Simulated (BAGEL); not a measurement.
**PBE0/6-31G(d) (density fitting with cc-pvqz-jkfit, spherical functions) run of C5H12S (neopentyl mercaptan)**

What is the energy change on altering one bond length of C5H12S (neopentyl mercaptan) at PBE0/6-31G* (density fitting with cc-pvqz-jkfit, spherical functions)? 

The results are computed with BAGEL 1.2.2.

2 further runs of the same task are left out: 2 set aside as unsound or not needed. Runs told in other sessions of the task aren't counted.

## Step 1: The structure to begin with

The species is C5H12S (18 atoms), meant as a singlet with charge 0. As SMILES, `CC(C)(C)CS`. Geometry: relaxed at PBE0-D4/def2-TZVP. This is one conformer, not always the lowest.

Some bond lengths: C1–C2 1.524 Å, C2–C3 1.528 Å, C2–C4 1.524 Å, C2–C5 1.534 Å, C5–S6 1.813 Å, C1–H7 1.093 Å, C1–H8 1.092 Å, C1–H9 1.094 Å, C3–H10 1.094 Å, C3–H11 1.093 Å, C3–H12 1.094 Å, C4–H13 1.094 Å, C4–H14 1.093 Å, C4–H15 1.092 Å, C5–H16 1.093 Å, C5–H17 1.094 Å. Some angles: C1–C2–C3 109.4°, C1–C2–C4 109.9°, C1–C2–C5 110.6°, C3–C2–C4 109.5°, C3–C2–C5 106.9°, C4–C2–C5 110.5°, C2–C5–S6 117.3°, C2–C1–H7 110.5°, C2–C1–H8 111.2°, C2–C1–H9 111.2°.

## Step 2: A single-point energy at PBE0/6-31G(d) (density fitting with cc-pvqz-jkfit, spherical functions)

input.json reads:

```json
{ "bagel" : [

{
  "title" : "molecule",
  "basis" : "6-31gs.json",
  "df_basis" : "cc-pvqz-jkfit",
  "angstrom" : "true",
  "geometry" : [
    { "atom" : "C", "xyz" : [      -0.641340,      -1.304810,      -0.273210 ] },
    { "atom" : "C", "xyz" : [       0.184780,      -0.042780,      -0.055390 ] },
    { "atom" : "C", "xyz" : [       1.539990,      -0.420320,       0.540390 ] },
    { "atom" : "C", "xyz" : [       0.394010,       0.675710,      -1.382910 ] },
    { "atom" : "C", "xyz" : [      -0.502560,       0.884460,       0.954430 ] },
    { "atom" : "S", "xyz" : [      -2.147380,       1.510940,       0.521380 ] },
    { "atom" : "H", "xyz" : [      -0.113250,      -1.998370,      -0.932460 ] },
    { "atom" : "H", "xyz" : [      -1.602360,      -1.072140,      -0.737440 ] },
    { "atom" : "H", "xyz" : [      -0.831790,      -1.822090,       0.672290 ] },
    { "atom" : "H", "xyz" : [       2.152770,       0.467340,       0.721830 ] },
    { "atom" : "H", "xyz" : [       2.091660,      -1.073650,      -0.140550 ] },
    { "atom" : "H", "xyz" : [       1.422480,      -0.949480,       1.490460 ] },
    { "atom" : "H", "xyz" : [       1.018080,       1.564990,      -1.254040 ] },
    { "atom" : "H", "xyz" : [       0.891910,       0.018290,      -2.100300 ] },
    { "atom" : "H", "xyz" : [      -0.559640,       0.990310,      -1.811710 ] },
    { "atom" : "H", "xyz" : [      -0.564710,       0.399610,       1.931530 ] },
    { "atom" : "H", "xyz" : [       0.100350,       1.787370,       1.087330 ] },
    { "atom" : "H", "xyz" : [      -2.832970,       0.384650,       0.768360 ] }
  ]
},

{
  "title" : "ks",
  "xc_func" : "pbe0"
},

{
  "title" : "print",
  "file" : "orbitals.molden",
  "orbitals" : "true"
}

]}
```

The basis set 6-31G* is read from a file made from the Basis Set Exchange's data (not shown).

The run is started by

```
$ BAGEL_NUM_THREADS=1 BAGEL input.json > input.out
```

Log:

```text
* using 1 threads per process

  ===============================================================
  ===============================================================

  *** Geometry ***

  { "atom" : "C", "xyz" : [     -1.211957,     -2.465734,     -0.516292 ] },
  { "atom" : "C", "xyz" : [      0.349184,     -0.080842,     -0.104672 ] },
  { "atom" : "C", "xyz" : [      2.910159,     -0.794290,      1.021189 ] },
  { "atom" : "C", "xyz" : [      0.744571,      1.276907,     -2.613321 ] },
  { "atom" : "C", "xyz" : [     -0.949701,      1.671387,      1.803611 ] },
  { "atom" : "S", "xyz" : [     -4.057960,      2.855263,      0.985265 ] },
  { "atom" : "H", "xyz" : [     -0.214011,     -3.776372,     -1.762094 ] },
  { "atom" : "H", "xyz" : [     -3.028022,     -2.026051,     -1.393560 ] },
  { "atom" : "H", "xyz" : [     -1.571855,     -3.443251,      1.270444 ] },
  { "atom" : "H", "xyz" : [      4.068146,      0.883145,      1.364061 ] },
  { "atom" : "H", "xyz" : [      3.952665,     -2.028904,     -0.265601 ] },
  { "atom" : "H", "xyz" : [      2.688098,     -1.794257,      2.816561 ] },
  { "atom" : "H", "xyz" : [      1.923892,      2.957402,     -2.369792 ] },
  { "atom" : "H", "xyz" : [      1.685466,      0.034563,     -3.968992 ] },
  { "atom" : "H", "xyz" : [     -1.057566,      1.871415,     -3.423636 ] },
  { "atom" : "H", "xyz" : [     -1.067147,      0.755153,      3.650063 ] },
  { "atom" : "H", "xyz" : [      0.189634,      3.377640,      2.054756 ] },
  { "atom" : "H", "xyz" : [     -5.353537,      0.726883,      1.451990 ] },

  Number of auxiliary basis functions:     1290

  Since a DF basis is specified, we compute 2- and 3-index integrals:
    o Being stored without compression. Storage requirement is 0.129 GB

  Number of basis functions:      112
  Number of electrons      :       58

    * METHOD: MOLECULE                             2.94

  *** Kohn-Sham DFT ***

    * Removing 40012 points whose weight is below 1.00e-10
    * Grid points: 228296

  === Nuclear Repulsion ===
   318.5242256657

       - DIIS with orbital gradients will be used.

  === KS iteration (pbe0 / 6-31gs.json) ===
      0       -523.52702026          0.15482350           1.64
      1       -436.37784051          0.23784333           1.61
      2       -457.05773296          0.15209185           1.62
      3       -533.57900763          0.15830107           1.59
      4       -578.64556359          0.07125140           1.60
      5       -587.45951048          0.06241077           1.58
      6       -595.03621873          0.02096731           1.58
      7       -595.49532685          0.00706760           1.62
      8       -595.53993624          0.00214740           1.58
      9       -595.54179051          0.00156470           1.59
     10       -595.54405042          0.00025207           1.60
     11       -595.54411895          0.00009795           1.63
     12       -595.54412770          0.00002689           1.59
     13       -595.54412833          0.00001134           1.60
     14       -595.54412847          0.00000189           1.62
     15       -595.54412847          0.00000114           1.59
     16       -595.54412847          0.00000015           1.59
     17       -595.54412847          0.00000008           1.59
     18       -595.54412847          0.00000002           1.61
     19       -595.54412847          0.00000000           1.58
    * SCF iteration converged.

    * Permanent dipole moment:
           (   -0.415757,     0.559217,    -0.141695) a.u.

    * METHOD: KS                                  34.36

    * METHOD: PRINT                                0.02

  ===============================================================
```

It took 38 s on 1 thread of Arm Neoverse V2, shared host; peak memory 1.2 GiB.

## Step 3: The distorted shape, same level

calc.json reads:

```json
{ "bagel": [

{
  "title": "molecule",
  "basis": "6-31gs.json",
  "df_basis": "cc-pvqz-jkfit",
  "angstrom": "true",
  "geometry": [
    { "atom": "C", "xyz": [       0.181393,       0.046780,      -0.569595 ] },
    { "atom": "C", "xyz": [       1.007513,       1.308810,      -0.351775 ] },
    { "atom": "C", "xyz": [       2.362723,       0.931270,       0.244005 ] },
    { "atom": "C", "xyz": [       1.216743,       2.027300,      -1.679295 ] },
    { "atom": "C", "xyz": [       0.320173,       2.236050,       0.658045 ] },
    { "atom": "S", "xyz": [      -1.324647,       2.862530,       0.224995 ] },
    { "atom": "H", "xyz": [       0.709483,      -0.646780,      -1.228845 ] },
    { "atom": "H", "xyz": [      -0.779627,       0.279450,      -1.033825 ] },
    { "atom": "H", "xyz": [      -0.009057,      -0.470500,       0.375905 ] },
    { "atom": "H", "xyz": [       2.975503,       1.818930,       0.425445 ] },
    { "atom": "H", "xyz": [       2.914393,       0.277940,      -0.436935 ] },
    { "atom": "H", "xyz": [       2.245213,       0.402110,       1.194075 ] },
    { "atom": "H", "xyz": [       1.840813,       2.916580,      -1.550425 ] },
    { "atom": "H", "xyz": [       1.714643,       1.369880,      -2.396685 ] },
    { "atom": "H", "xyz": [       0.263093,       2.341900,      -2.108095 ] },
    { "atom": "H", "xyz": [       0.258023,       1.751200,       1.635145 ] },
    { "atom": "H", "xyz": [       0.923083,       3.138960,       0.790945 ] },
    { "atom": "H", "xyz": [      -2.832970,       0.384650,       0.768360 ] }
  ]
},

{ "title": "ks", "xc_func": "pbe0" },

{ "title": "print", "file": "orbitals.molden", "orbitals": "true" }

]}
```

The basis set 6-31G* is read from a file made from the Basis Set Exchange's data (not shown).

The run is started by

```
$ BAGEL_NUM_THREADS=1 BAGEL calc.json > calc.out
```

Log:

```text
* using 1 threads per process

  ===============================================================
  ===============================================================

  *** Geometry ***

  { "atom" : "C", "xyz" : [      0.342783,      0.088401,     -1.076379 ] },
  { "atom" : "C", "xyz" : [      1.903924,      2.473292,     -0.664758 ] },
  { "atom" : "C", "xyz" : [      4.464899,      1.759845,      0.461103 ] },
  { "atom" : "C", "xyz" : [      2.299311,      3.831042,     -3.173408 ] },
  { "atom" : "C", "xyz" : [      0.605039,      4.225522,      1.243525 ] },
  { "atom" : "S", "xyz" : [     -2.503220,      5.409398,      0.425179 ] },
  { "atom" : "H", "xyz" : [      1.340729,     -1.222237,     -2.322181 ] },
  { "atom" : "H", "xyz" : [     -1.473282,      0.528084,     -1.953646 ] },
  { "atom" : "H", "xyz" : [     -0.017115,     -0.889116,      0.710357 ] },
  { "atom" : "H", "xyz" : [      5.622886,      3.437280,      0.803975 ] },
  { "atom" : "H", "xyz" : [      5.507405,      0.525230,     -0.825687 ] },
  { "atom" : "H", "xyz" : [      4.242838,      0.759878,      2.256475 ] },
  { "atom" : "H", "xyz" : [      3.478632,      5.511537,     -2.929879 ] },
  { "atom" : "H", "xyz" : [      3.240206,      2.588698,     -4.529078 ] },
  { "atom" : "H", "xyz" : [      0.497174,      4.425550,     -3.983722 ] },
  { "atom" : "H", "xyz" : [      0.487593,      3.309288,      3.089976 ] },
  { "atom" : "H", "xyz" : [      1.744374,      5.931775,      1.494669 ] },
  { "atom" : "H", "xyz" : [     -5.353537,      0.726883,      1.451990 ] },

  Number of auxiliary basis functions:     1290

  Since a DF basis is specified, we compute 2- and 3-index integrals:
    o Being stored without compression. Storage requirement is 0.129 GB

  Number of basis functions:      112
  Number of electrons      :       58

    * METHOD: MOLECULE                             2.71

  *** Kohn-Sham DFT ***

    * Removing 39113 points whose weight is below 1.00e-10
    * Grid points: 229195

  === Nuclear Repulsion ===
   313.7226329416

       - DIIS with orbital gradients will be used.

  === KS iteration (pbe0 / 6-31gs.json) ===
      0       -524.72447968          0.16913146           1.56
      1       -530.03864063          0.13263676           1.55
      2       -482.10401093          0.17957969           1.55
      3       -560.03810330          0.14138454           1.54
      4       -571.41269803          0.12145408           1.49
      5       -594.54478460          0.02592515           1.52
      6       -594.24061481          0.02988044           1.54
      7       -595.24316376          0.00951167           1.57
      8       -595.15486882          0.00740316           1.55
      9       -595.21183847          0.00787071           1.54
     10       -595.34662868          0.00354469           1.58
     11       -595.33635707          0.00414160           1.59
     12       -595.33440430          0.00424857           1.55
     13       -595.34069505          0.00387132           1.55
     14       -595.36660496          0.00138635           1.54
     15       -595.37003497          0.00044362           1.54
     16       -595.37037825          0.00009400           1.56
     17       -595.37045627          0.00007076           1.57
     18       -595.37048113          0.00004109           1.61
     19       -595.37048851          0.00003623           1.54
     20       -595.37049452          0.00000773           1.55
     21       -595.37049412          0.00001704           1.58
     22       -595.37049468          0.00000395           1.56
     23       -595.37049470          0.00000127           1.57
     24       -595.37049470          0.00000080           1.56
     25       -595.37049470          0.00000047           1.58
     26       -595.37049470          0.00000016           1.54
     27       -595.37049470          0.00000021           1.55
     28       -595.37049470          0.00000021           1.57
     29       -595.37049470          0.00000007           1.54
     30       -595.37049470          0.00000005           1.56
     31       -595.37049470          0.00000002           1.57
     32       -595.37049470          0.00000002           1.58
     33       -595.37049470          0.00000001           1.56
    * SCF iteration converged.

    * Permanent dipole moment:
           (   -0.716658,     0.288129,    -0.095028) a.u.

    * METHOD: KS                                  55.17

    * METHOD: PRINT                                0.02

  ===============================================================
```

Wall time 58 s (1 thread of Arm Neoverse V2, shared host); peak memory 1.2 GiB.

## Step 4: Summary of results

Level: PBE0/6-31G* (density fitting with cc-pvqz-jkfit, spherical functions).

```
                                                          quantity          value
                                         first shape: total energy  -595.54413 Eh
                                        first shape: dipole moment         1.81 D
                                          first shape: HOMO energy       -6.63 eV
                                          first shape: LUMO energy        1.15 eV
                                        first shape: HOMO–LUMO gap        7.78 eV
                                     distorted shape: total energy  -595.37049 Eh
                                    distorted shape: dipole moment         1.98 D
                                      distorted shape: HOMO energy       -6.76 eV
                                      distorted shape: LUMO energy       -4.71 eV
                                    distorted shape: HOMO–LUMO gap        2.05 eV
energy change with the S6–H18 bond stretched from 1.341 to 2.951 Å       4.725 eV
```

**Reading.** One bond (distorted shape) is far stretched, which a spin-restricted single reference describes badly; a broken-symmetry solution may lie lower. With the S6–H18 bond stretched from 1.341 to 2.951 Å the energy rises by 4.72 eV (456 kJ/mol). The first shape isn't relaxed at this level, so the change isn't measured from a minimum. A restricted reference can't describe the breaking bond well at this length.
